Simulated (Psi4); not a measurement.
# O3 (ozone): B2PLYP/6-31G(d) (Cholesky decomposition, density fitting for correlation, spherical functions, cholesky tolerance 1e-05, sweep point 7), part 2 of 2

Psi4 1.11.

### Step 3. The doublet cation, same level

run.py reads:

```python
import psi4

psi4.set_memory(1600000000)
psi4.set_num_threads(1)
psi4.set_output_file('o3.out', False)

geom = psi4.geometry("""
1 2
O      1.60381056    -1.01270423     0.77384285
O     -0.43255831    -0.60017702    -0.30122234
O     -1.17125225     1.61288125    -0.47262050
units bohr
symmetry c1
""")

psi4.set_options({
    'basis': '6-31G*',
    'reference': 'uks',
    'puream': True,
    'scf_type': 'cd',
    'dft_radial_points': 99,
    'dft_spherical_points': 590,
    'num_frozen_docc': 3,
    'cholesky_tolerance': 1e-05,
    'maxiter': 150,
})

E = psi4.energy('B2PLYP', molecule=geom)
print(f'B2PLYP energy: {E:.10f} Eh')
```

On the command line:

```bash
$ python run.py
```

o3.out:

```text
Psi4 1.11 release

   => Loading Basis Set <=

    Name: 6-31G*
    Role: ORBITAL
    Keyword: BASIS

         ---------------------------------------------------------
                                   SCF
                              UKS Reference
                        1 Threads,   1525 MiB Core
         ---------------------------------------------------------

  ==> Geometry <==

    Molecular point group: c1
    Full point group: Cs

    Geometry (in Bohr), charge = 1, multiplicity = 2:

       Center              X                  Y                   Z               Mass
    ------------   -----------------  -----------------  -----------------  -----------------
         O            1.778257784094    -1.017059572726    -0.000000000000    15.994914619570
         O           -0.524153215893    -0.602758204655     0.000000000000    15.994914619570
         O           -1.254104568201     1.619817777381    -0.000000000000    15.994914619570

  Running in c1 symmetry.

  Rotational constants: A =      3.93245  B =      0.46614  C =      0.41674 [cm^-1]
  Rotational constants: A = 117891.98521  B =  13974.45958  C =  12493.52543 [MHz]
  Nuclear repulsion =   70.641648351295615

  Charge       = 1
  Multiplicity = 2
  Electrons    = 23
  Nalpha       = 12
  Nbeta        = 11

  ==> Algorithm <==

  SCF Algorithm Type is CD.
  DIIS enabled.
  MOM disabled.
  Fractional occupation disabled.
  Guess Type is SAD.
  Energy threshold   = 1.00e-06
  Density threshold  = 1.00e-06
  Integral threshold = 1.00e-12

  ==> Primary Basis <==

  Basis Set: 6-31G*
    Blend: 6-31G*
    Number of shells: 18
    Number of basis functions: 42
    Number of Cartesian functions: 45
    Spherical Harmonics?: true
    Max angular momentum: 2

  ==> DFT Potential <==

   => LibXC <=

    Version 7.1.2

   => Composite Functional: B2PLYP <=

    B2PLYP Double Hybrid Exchange-Correlation Functional

    Deriv               =              1
    GGA                 =           TRUE
    Meta                =          FALSE

    Exchange Hybrid     =           TRUE
    MP2 Hybrid          =           TRUE

   => Exchange Functionals <=

    0.4700     XC_GGA_X_B88

   => Exact (HF) Exchange <=

    0.5300               HF

   => Correlation Functionals <=

    0.7300     XC_GGA_C_LYP

   => MP2 Correlation <=

    0.2700       MP2

   => LibXC Density Thresholds  <==

    XC_GGA_C_LYP:  1.00E-14
    XC_GGA_X_B88:  1.00E-15

   => Molecular Quadrature <=

    Radial Scheme          =       TREUTLER
    Pruning Scheme         =           NONE
    Nuclear Scheme         =       TREUTLER

    Blocking Scheme        =         OCTREE
    BS radius alpha        =              1
    Pruning alpha          =              1
    Radial Points          =             99
    Spherical Points       =            590
    Total Points           =         161837
    Total Blocks           =           1265
    Max Points             =            256
    Max Functions          =             42
    Weights Tolerance      =       1.00E-15

  ==> Integral Setup <==

  ==> CDJK: Cholesky-decomposed J/K Matrices <==

    J tasked:                     Yes
    K tasked:                     Yes
    wK tasked:                     No
    Integrals threads:              1
    Memory [MiB]:                 957
    Algorithm:                   Core
    Integral Cache:              NONE
    Schwarz Cutoff:             1E-12
    Cholesky tolerance:      1.00E-05
    No. Cholesky vectors:         261

  Cached 100.0% of DFT collocation blocks in 0.182 [GiB].

  Minimum eigenvalue in the overlap matrix is 8.5303393066E-03.
  Reciprocal condition number of the overlap matrix is 2.4666927831E-03.
    Using symmetric orthogonalization.

  ==> Pre-Iterations <==

  SCF Guess: Superposition of Atomic Densities via on-the-fly atomic UHF (no occupation information).

   -------------------------
    Irrep   Nso     Nmo
   -------------------------
     A         42      42
   -------------------------
    Total      42      42
   -------------------------

  ==> Iterations <==

                        Total Energy        Delta E     RMS |[F,P]|

   @UKS iter SAD:  -224.66078717058735   -2.24661e+02   0.00000e+00
   @UKS iter   1:  -224.32697399566706    3.33813e-01   1.74687e-02 DIIS/ADIIS
   @UKS iter   2:  -224.10416661389536    2.22807e-01   2.68012e-02 DIIS/ADIIS
   @UKS iter   3:  -224.53358837408567   -4.29422e-01   1.56569e-03 DIIS/ADIIS
   @UKS iter   4:  -224.53560219190638   -2.01382e-03   5.64752e-04 DIIS/ADIIS
   @UKS iter   5:  -224.53595193800589   -3.49746e-04   1.37061e-04 DIIS/ADIIS
   @UKS iter   6:  -224.53600597586188   -5.40379e-05   8.63500e-05 DIIS
   @UKS iter   7:  -224.53600412621421    1.84965e-06   1.29036e-04 DIIS/ADIIS
   @UKS iter   8:  -224.53601819538684   -1.40692e-05   1.71642e-05 DIIS
   @UKS iter   9:  -224.53601987182415   -1.67644e-06   8.91423e-06 DIIS
   @UKS iter  10:  -224.53602048955477   -6.17731e-07   3.90038e-06 DIIS
   @UKS iter  11:  -224.53602060780159   -1.18247e-07   1.26174e-06 DIIS
   @UKS iter  12:  -224.53602061930584   -1.15043e-08   1.11242e-06 DIIS
   @UKS iter  13:  -224.53602062464461   -5.33876e-09   1.36274e-06 DIIS
   @UKS iter  14:  -224.53602061087395    1.37707e-08   3.17216e-07 DIIS
  Energy and wave function converged.

  ==> Post-Iterations <==

   Electrons on quadrature grid:
      Nalpha   =   12.0000000550 ; deviation = 5.501e-08
      Nbeta    =   11.0000000784 ; deviation = 7.841e-08
      Ntotal   =   23.0000001334 ; deviation = 1.334e-07

   @Spin Contamination Metric:   2.282287409E-02
   @S^2 Expected:                7.500000000E-01
   @S^2 Observed:                7.728228741E-01
   @S   Expected:                5.000000000E-01
   @S   Observed:                5.000000000E-01

    Orbital Energies [Eh]
    ---------------------

    Alpha Occupied:

       1A    -20.486950     2A    -20.315301     3A    -20.315202
       4A     -1.966344     5A     -1.676054     6A     -1.309880
       7A     -1.105540     8A     -1.088036     9A     -1.080719
      10A     -0.858152    11A     -0.858117    12A     -0.809560

    Alpha Virtual:

      13A     -0.506565    14A     -0.184207    15A     -0.093753
      16A      0.445897    17A      0.509052    18A      0.517735
      19A      0.528903    20A      0.603992    21A      0.624700
      22A      0.662780    23A      0.697084    24A      0.708081
      25A      0.756772    26A      1.090878    27A      1.103831
      28A      1.112008    29A      1.148110    30A      1.165937
      31A      1.495653    32A      1.503483    33A      1.535973
      34A      1.587934    35A      1.797233    36A      2.066029
      37A      2.186103    38A      2.246099    39A      2.347941
      40A      2.389632    41A      2.611729    42A      2.684215

    Beta Occupied:

       1A    -20.480001     2A    -20.299725     3A    -20.299602
       4A     -1.944278     5A     -1.637200     6A     -1.247292
       7A     -1.074438     8A     -1.055735     9A     -1.044843
      10A     -0.791824    11A     -0.746396

    Beta Virtual:

      12A     -0.541051    13A     -0.492774    14A     -0.165055
      15A     -0.056214    16A      0.459534    17A      0.522486
      18A      0.532208    19A      0.554271    20A      0.638093
      21A      0.639740    22A      0.670000    23A      0.713403
      24A      0.722349    25A      0.779106    26A      1.109038
      27A      1.110066    28A      1.124799    29A      1.157766
      30A      1.188139    31A      1.524373    32A      1.529258
      33A      1.571257    34A      1.613642    35A      1.821139
      36A      2.081207    37A      2.193022    38A      2.264381
      39A      2.354230    40A      2.406965    41A      2.621847
      42A      2.706193

    Final Occupation by Irrep:
              A
    DOCC [    11 ]
    SOCC [     1 ]
    NA   [    12 ]
    NB   [    11 ]

  @UKS Final Energy:  -224.53602061087395

   => Energetics <=

    Nuclear Repulsion Energy =             70.6416483512956148
    One-Electron Energy =                -439.2307915030157801
    Two-Electron Energy =                 156.0466057274994967
    DFT Exchange-Correlation Energy =     -11.9934831866532647
    Empirical Dispersion Energy =           0.0000000000000000
    VV10 Nonlocal Energy =                  0.0000000000000000
    Total Energy =                       -224.5360206108739476

  UHF NO Occupations:
  HONO-2 :   10  A 1.9989612
  HONO-1 :   11  A 1.9901915
  HONO-0 :   12  A 1.0000000
  LUNO+0 :   13  A 0.0098085
  LUNO+1 :   14  A 0.0010388
  LUNO+2 :   15  A 0.0002500
  LUNO+3 :   16  A 0.0001713

Computation Completed

Properties will be evaluated at   0.000000,   0.000000,   0.000000 [a0]

Properties computed using the SCF density matrix

 Multipole Moments:

 ------------------------------------------------------------------------------------
     Multipole            Electronic (a.u.)      Nuclear  (a.u.)        Total (a.u.)
 ------------------------------------------------------------------------------------

 L = 1.  Multiply by 2.5417464519 to convert [e a0] to [Debye]
 Dipole X            :         -0.0563691            0.0000000           -0.0563691
 Dipole Y            :         -0.0647941            0.0000000           -0.0647941
 Dipole Z            :         -0.0000000            0.0000000           -0.0000000
 Magnitude           :                                                    0.0858822

 ------------------------------------------------------------------------------------

	total time  =          3 seconds =       0.05 minutes

   => Loading Basis Set <=

    Name: (6-31G* AUX)
    Role: RIFIT
    Keyword: DF_BASIS_MP2

	 --------------------------------------------------------
	                          DF-MP2
	      2nd-Order Density-Fitted Moller-Plesset Theory
	              UMP2 Wavefunction,   1 Threads

	 --------------------------------------------------------

	 --------------------------------------------------------
	                 NBF =    42, NAUX =   168
	 --------------------------------------------------------
	   CLASS    FOCC     OCC    AOCC    AVIR     VIR    FVIR
	   ALPHA       3      12       9      30      30       0
	    BETA       3      11       8      31      31       0
	 --------------------------------------------------------

	-----------------------------------------------------------
	 ==================> DF-MP2 Energies <====================
	-----------------------------------------------------------
	 Reference Energy          =    -224.5360206108739476 [Eh]
	 Singles Energy            =      -0.0000000000000000 [Eh]
	 Same-Spin Energy          =      -0.2655090769988396 [Eh]
	 Opposite-Spin Energy      =      -0.6209211870248825 [Eh]
	 Correlation Energy        =      -0.8864302640237222 [Eh]
	 Total Energy              =    -225.4224508748976632 [Eh]
	-----------------------------------------------------------
	 ================> DF-SCS-MP2 Energies <==================
	-----------------------------------------------------------
	 SCS Same-Spin Scale       =       0.3333333333333333 [-]
	 SCS Opposite-Spin Scale   =       1.2000000000000000 [-]
	 SCS Same-Spin Energy      =      -0.0885030256662799 [Eh]
	 SCS Opposite-Spin Energy  =      -0.7451054244298591 [Eh]
	 SCS Correlation Energy    =      -0.8336084500961389 [Eh]
	 SCS Total Energy          =    -225.3696290609700839 [Eh]
	-----------------------------------------------------------

    B2PLYP Energy Summary
    ---------------------
    DFT Reference Energy                  =  -224.5360206108739476
    Scaled MP2 Correlation                =    -0.2393361712864050
    @Final double-hybrid DFT total energy =  -224.7753567821603440

	total time  =          0 seconds =       0.00 minutes
```

On the terminal:

```text
B2PLYP energy: -224.7753567822 Eh
```

It took 4.8 s on 1 thread of Intel Xeon 6975P-C (Granite Rapids), shared host; peak memory 0.4 GiB.

### Step 4. Outcome

The summary covers parts 1 to 2.

Level: B2PLYP/6-31G* (Cholesky decomposition, density fitting for correlation, spherical functions, cholesky tolerance 1e-05, sweep point 7), 3 core orbitals frozen.

| quantity | value |
| --- | --- |
| singlet O3: total energy | -225.22323 Eh |
| singlet O3: HOMO energy (SCF part's orbitals) | -11.25 eV |
| singlet O3: LUMO energy (SCF part's orbitals) | -3.11 eV |
| singlet O3: HOMO–LUMO gap (SCF part's orbitals) | 8.14 eV |
| doublet cation: total energy | -224.77536 Eh |
| doublet cation: HOMO energy (SCF part's orbitals) (highest over α and β) | -20.31 eV |
| doublet cation: LUMO energy (SCF part's orbitals) (lowest over α and β) | -14.72 eV |
| doublet cation: ⟨S²⟩ | 0.773 |
| vertical ionisation energy (to the doublet cation) | 12.187 eV |

What this shows: The vertical ionisation energy comes to 12.19 eV (281 kcal/mol). −ε(HOMO) before ionisation, 11.25 eV, is 0.94 eV below this ionisation energy.
